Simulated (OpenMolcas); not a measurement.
# C4H5NS (2-methylthiazole): a chain of runs

Aim: a single-point energy (singlet C4H5NS, HF/ANO-XS-MB), then a single-point energy (singlet C4H5NS, CASSCF(4,4)/ANO-XS-VDZP), then a single-point energy (singlet C4H5NS, CASPT2(4,4)/ANO-XS-VDZP), then the energy (triplet C4H5NS, CASPT2(4,4)/ANO-XS-VDZP) of C4H5NS. 

The calculation is run with OpenMolcas 26.06.

## 1. Starting point

C4H5NS has 11 atoms, charge 0, and is taken as a singlet. SMILES: `Cc1nccs1`. The shape is that of a GFN2-xTB optimisation.

Bond lengths: C1–C2 1.480 Å, C2–N3 1.281 Å, N3–C4 1.354 Å, C4–C5 1.356 Å, C2–S6 1.761 Å, C5–S6 1.721 Å, C1–H7 1.086 Å, C1–H8 1.089 Å, C1–H9 1.089 Å, C4–H10 1.075 Å, C5–H11 1.071 Å. Some angles: C1–C2–N3 125.3°, C1–C2–S6 121.1°, N3–C2–S6 113.7°, C2–N3–C4 112.5°, N3–C4–C5 115.2°, C4–C5–S6 110.3°, C2–S6–C5 88.2°, C2–C1–H7 109.1°, C2–C1–H8 110.5°, C2–C1–H9 110.4°.

## 2. A single-point energy at HF/ANO-XS-MB (DKH2) (run 1)

File step1.inp:

```
>>> EXPORT MOLCAS_PRINT=2
&GATEWAY
Coord
11
bohr
C     -1.23151562    -1.44150199     3.14898292
C     -0.31906136    -0.33637125     0.74714102
N      1.93880231    -0.52101639    -0.10741203
C      2.24076165     0.67856286    -2.34826817
C      0.14297668     1.83276978    -3.26147832
S     -2.35622392     1.40697669    -1.22424017
H      0.30549313    -2.46509104     4.04558238
H     -2.79870329    -2.72829209     2.79953477
H     -1.89407249     0.03951417     4.41515612
H      4.06357257     0.64700443    -3.24290231
H     -0.09201077     2.88744483    -4.97209620
Basis=ANO-XS-MB
Group=NoSym
&SEWARD
Relativistic=R02E00
&SCF
PrOrbitals=0
```

Run with:

```sh
$ export MOLCAS_MEM=1860
$ pymolcas step1.inp > step1.log
```

Log:

```text
--- Start Module: gateway ---
[...]
--- Stop Module: gateway /rc=_RC_ALL_IS_WELL_ ---
--- Start Module: seward ---
[...]
      Basis functions           39
--- Stop Module: seward /rc=_RC_ALL_IS_WELL_ ---
[...]
--- Start Module: scf ---
[...]
       Convergence after  13 Iterations
[...]
::    Total SCF energy                               -606.8876921773
[...]
      Total spin, S                                     0.0000000000
[...]
      Total electronic charge=   52.000000
      Total            charge=   -0.000000
[...]
      Dipole Moment (debye):
      Origin of the operator (angstrom)=   -0.2063    0.2397   -0.3107
                   X= -8.3162E-01               Y=  2.9083E-01               Z= -6.7774E-02           Total=  8.8361E-01
      Quadrupole Moment (debye*angstrom):
[...]
--- Stop Module: scf /rc=_RC_ALL_IS_WELL_ ---
[...]
```

Wall time 2.3 s (1 thread of Arm Neoverse V1, shared host); peak memory 0.38 GiB.

## 3. The energy at CASSCF(4,4)/ANO-XS-VDZP (DKH2, RICD fitting) (run 2)

File step2.inp:

```
>>> EXPORT MOLCAS_PRINT=2

&GATEWAY
  Coord
  11
  bohr
  C     -1.23151562    -1.44150199     3.14898292
  C     -0.31906136    -0.33637125     0.74714102
  N      1.93880231    -0.52101639    -0.10741203
  C      2.24076165     0.67856286    -2.34826817
  C      0.14297668     1.83276978    -3.26147832
  S     -2.35622392     1.40697669    -1.22424017
  H      0.30549313    -2.46509104     4.04558238
  H     -2.79870329    -2.72829209     2.79953477
  H     -1.89407249     0.03951417     4.41515612
  H      4.06357257     0.64700443    -3.24290231
  H     -0.09201077     2.88744483    -4.97209620
  Basis=ANO-XS-MB
  Group=NoSym

&SEWARD
  Relativistic=R02E00

&RASSCF
  FileOrb=$CurrDir/step1.ScfOrb
  Spin=1
  Nactel=4 0 0
  Inactive=24
  Ras2=4
  OrbListing=Nothing
>>> COPY $Project.RunFile RUNFIL1
>>> COPY $Project.RasOrb INPORB

&GATEWAY
  Coord
  11
  bohr
  C     -1.23151562    -1.44150199     3.14898292
  C     -0.31906136    -0.33637125     0.74714102
  N      1.93880231    -0.52101639    -0.10741203
  C      2.24076165     0.67856286    -2.34826817
  C      0.14297668     1.83276978    -3.26147832
  S     -2.35622392     1.40697669    -1.22424017
  H      0.30549313    -2.46509104     4.04558238
  H     -2.79870329    -2.72829209     2.79953477
  H     -1.89407249     0.03951417     4.41515612
  H      4.06357257     0.64700443    -3.24290231
  H     -0.09201077     2.88744483    -4.97209620
  Basis=ANO-XS-VDZP
  Group=NoSym
  RICD

&SEWARD
  Relativistic=R02E00
>>> COPY $Project.RunFile RUNFIL2

&EXPBAS

&RASSCF
  FileOrb=$Project.ExpOrb
  Spin=1
  Nactel=4 0 0
  Inactive=24
  Ras2=4
  OrbListing=Nothing
  OrbAppear=Compact
```

Run with:

```sh
$ export MOLCAS_MEM=1860
$ pymolcas step2.inp > step2.log
```

Log:

```text
--- Start Module: gateway ---
[...]
--- Stop Module: gateway /rc=_RC_ALL_IS_WELL_ ---
[...]
      Basis functions           39
[...]
      Number of active orbitals                  4
[...]
      Spin quantum number                      0.0
[...]
      Active orbitals                            4
[...]
      Number of CSFs                            20
[...]
      Number of root(s) required                 1
[...]
      Convergence after 19 iterations
[...]
      printout of CI-coefficients larger than  0.05 for root  1
      energy=    -606.943237
      conf/sym  1111     Coeff  Weight
             1  2200  -0.95704 0.91592
             6  2020   0.17040 0.02904
             8  2002   0.07367 0.00543
            10  udud  -0.17206 0.02961
            12  0220   0.05964 0.00356
            14  0202   0.09864 0.00973
[...]
      Natural orbitals and occupation numbers for root  1
      sym 1:   1.935525   1.893155   0.103079   0.068241
      ************************************************************************************************************************
      *                                                    Final results                                                     *
[...]
::    RASSCF root number  1 Total energy:   -606.94323718
[...]
      Basis functions          113
[...]
--- Start Module: expbas ---
[...]
--- Stop Module: expbas /rc=_RC_ALL_IS_WELL_ ---
--- Start Module: rasscf ---
[...]
      Convergence after 13 iterations
[...]
      Natural orbitals and occupation numbers for root  1
      sym 1:   1.943445   1.908946   0.087150   0.060459
      ************************************************************************************************************************
      *                                                    Final results                                                     *
[...]
::    RASSCF root number  1 Total energy:   -607.55098622
[...]
      Total electronic charge=   52.000000
      Total            charge=   -0.000000
[...]
      Dipole Moment (debye):
      Origin of the operator (angstrom)=   -0.2063    0.2397   -0.3107
                   X= -5.8496E-01               Y=  3.3236E-01               Z= -2.6778E-01           Total=  7.2413E-01
      Quadrupole Moment (debye*angstrom):
[...]
--- Stop Module: rasscf /rc=_RC_ALL_IS_WELL_ ---
[...]
```

Run time: 12 s. Hardware: 1 thread of Arm Neoverse V1, shared host; peak memory 0.38 GiB.

## 4. A single-point energy at CASPT2(4,4)/ANO-XS-VDZP (DKH2, RICD fitting, ipea shift 0.25 Eh, pt2 variant SS) (run 3)

File step3.input:

```
&gateway
  coord
  11
  bohr
  C     -1.23151562    -1.44150199     3.14898292
  C     -0.31906136    -0.33637125     0.74714102
  N      1.93880231    -0.52101639    -0.10741203
  C      2.24076165     0.67856286    -2.34826817
  C      0.14297668     1.83276978    -3.26147832
  S     -2.35622392     1.40697669    -1.22424017
  H      0.30549313    -2.46509104     4.04558238
  H     -2.79870329    -2.72829209     2.79953477
  H     -1.89407249     0.03951417     4.41515612
  H      4.06357257     0.64700443    -3.24290231
  H     -0.09201077     2.88744483    -4.97209620
  basis=ANO-XS-VDZP
  group=NoSym
  ricd

&seward
  relativistic=R02E00

&rasscf
  fileorb=$CurrDir/step2.RasOrb
  spin=1
  nactel=4 0 0
  inactive=24
  ras2=4
  orblisting=Nothing
  orbappear=Compact

&caspt2
  imaginary=0.2
```

Run with:

```sh
$ export MOLCAS_MEM=1860
$ pymolcas step3.input > step3.log
```

Log:

```text
--- Start Module: gateway ---
[...]
--- Stop Module: gateway /rc=_RC_ALL_IS_WELL_ ---
[...]
      Basis functions          113
[...]
--- Start Module: rasscf ---
[...]
      Number of active orbitals                  4
[...]
      Spin quantum number                      0.0
[...]
      Active orbitals                            4
[...]
      Number of CSFs                            20
[...]
      Number of root(s) required                 1
[...]
      Convergence after  4 iterations
[...]
      printout of CI-coefficients larger than  0.05 for root  1
      energy=    -607.550986
      conf/sym  1111     Coeff  Weight
             1  2200  -0.96303 0.92742
             6  2020   0.15587 0.02430
             8  2002   0.07120 0.00507
            10  udud  -0.15500 0.02403
            12  0220   0.05713 0.00326
            14  0202   0.09399 0.00883
[...]
      Natural orbitals and occupation numbers for root  1
      sym 1:   1.943444   1.908943   0.087152   0.060460
      ************************************************************************************************************************
      *                                                    Final results                                                     *
[...]
::    RASSCF root number  1 Total energy:   -607.55098622
[...]
      Total electronic charge=   52.000000
      Total            charge=   -0.000000
[...]
      Dipole Moment (debye):
      Origin of the operator (angstrom)=   -0.2063    0.2397   -0.3107
                   X= -5.8497E-01               Y=  3.3235E-01               Z= -2.6775E-01           Total=  7.2411E-01
      Quadrupole Moment (debye*angstrom):
[...]
--- Stop Module: rasscf /rc=_RC_ALL_IS_WELL_ ---
[...]
--- Start Module: caspt2 ---
[...]
      E2 (Variational):          -0.7736383493
      Total energy:            -608.3246245739
[...]
      Reference weight:           0.78495
[...]
::    CASPT2 Root  1     Total energy:   -608.32462457
[...]
--- Stop Module: caspt2 /rc=_RC_ALL_IS_WELL_ ---
[...]
```

Run time: 9 s. Hardware: 1 thread of Arm Neoverse V1, shared host; peak memory 0.1 GiB.

## 5. The triplet: a single-point energy at CASPT2(4,4)/ANO-XS-VDZP (DKH2, RICD fitting, ipea shift 0.25 Eh, pt2 variant SS) (run 4)

File step4.inp:

```
&GATEWAY
Coord
11
angstrom
C       -0.651690      -0.762810       1.666370
C       -0.168840      -0.178000       0.395370
N        1.025970      -0.275710      -0.056840
C        1.185760       0.359080      -1.242650
C        0.075660       0.969860      -1.725900
S       -1.246860       0.744540      -0.647840
H        0.161660      -1.304470       2.140830
H       -1.481010      -1.443750       1.481450
H       -1.002300       0.020910       2.336400
H        2.150350       0.342380      -1.716070
H       -0.048690       1.527970      -2.631120
Basis = ANO-XS-VDZP
Group = NoSym
RICD
&SEWARD
Relativistic = R02E00
&RASSCF
FileOrb = $CurrDir/step2.RasOrb
Spin = 3
Nactel = 4 0 0
Inactive = 24
Ras2 = 4
OrbListing = Nothing
OrbAppear = Compact
&CASPT2
Imaginary = 0.2
```

Run with:

```sh
$ export MOLCAS_MEM=1860
$ pymolcas step4.inp > step4.log
```

Log:

```text
--- Start Module: gateway ---
[...]
--- Stop Module: gateway /rc=_RC_ALL_IS_WELL_ ---
[...]
      Basis functions          113
[...]
--- Start Module: rasscf ---
[...]
      Number of active orbitals                  4
[...]
      Spin quantum number                      1.0
[...]
      Active orbitals                            4
[...]
      Number of CSFs                            15
[...]
      Number of root(s) required                 1
[...]
      Convergence after 14 iterations
[...]
      printout of CI-coefficients larger than  0.05 for root  1
      energy=    -607.408433
      conf/sym  1111     Coeff  Weight
             1  2uu0  -0.95281 0.90784
             4  u20u   0.21720 0.04718
             6  uduu   0.07058 0.00498
             7  02uu  -0.06587 0.00434
            10  uuud  -0.05861 0.00344
            11  uu02  -0.05309 0.00282
[...]
      Natural orbitals and occupation numbers for root  1
      sym 1:   1.884944   1.043276   0.958420   0.113360
      ************************************************************************************************************************
      *                                                    Final results                                                     *
[...]
::    RASSCF root number  1 Total energy:   -607.40843333
[...]
      Total electronic charge=   52.000000
      Total            charge=   -0.000000
[...]
      Dipole Moment (debye):
      Origin of the operator (angstrom)=   -0.2063    0.2397   -0.3107
                   X=  2.1461E-01               Y=  3.4737E-01               Z= -7.1111E-01           Total=  8.2000E-01
      Quadrupole Moment (debye*angstrom):
[...]
--- Stop Module: rasscf /rc=_RC_ALL_IS_WELL_ ---
[...]
--- Start Module: caspt2 ---
[...]
      E2 (Variational):          -0.7635259409
      Total energy:            -608.1719592727
[...]
      Reference weight:           0.78760
[...]
::    CASPT2 Root  1     Total energy:   -608.17195927
[...]
--- Stop Module: caspt2 /rc=_RC_ALL_IS_WELL_ ---
[...]
```

It took 13 s on 1 thread of Arm Neoverse V1, shared host; peak memory 0.1 GiB.

## 6. All runs side by side

```
run                                                                             level  integral approximation      active rule  partner  energy (Eh)  dipole moment (D) of the reference  wall time
  1                                                               HF/ANO-XS-MB (DKH2)                    none                –     base  -606.887692                                0.88      2.3 s
  2                                      CASSCF(4,4)/ANO-XS-VDZP (DKH2, RICD fitting)                    RICD  frontier window     base  -607.550986                                0.72       12 s
  3  CASPT2(4,4)/ANO-XS-VDZP (DKH2, RICD fitting, ipea shift 0.25 Eh, pt2 variant SS)                    RICD  frontier window     base  -608.324625                                0.72        9 s
  4  CASPT2(4,4)/ANO-XS-VDZP (DKH2, RICD fitting, ipea shift 0.25 Eh, pt2 variant SS)                    RICD  frontier window  triplet  -608.171959                                0.82       13 s
```

## 7. What came out

```
                                        quantity          value
                           triplet: total energy  -608.17196 Eh
         triplet: dipole moment (CASSCF density)         0.82 D
vertical energy of the triplet above the singlet       4.154 eV
```

What this shows: At this shape the triplet lies 4.15 eV (401 kJ/mol) above the singlet. In run 1 the basis is minimal, so the values are rough. All runs together took 36 s, the longest 13 s.
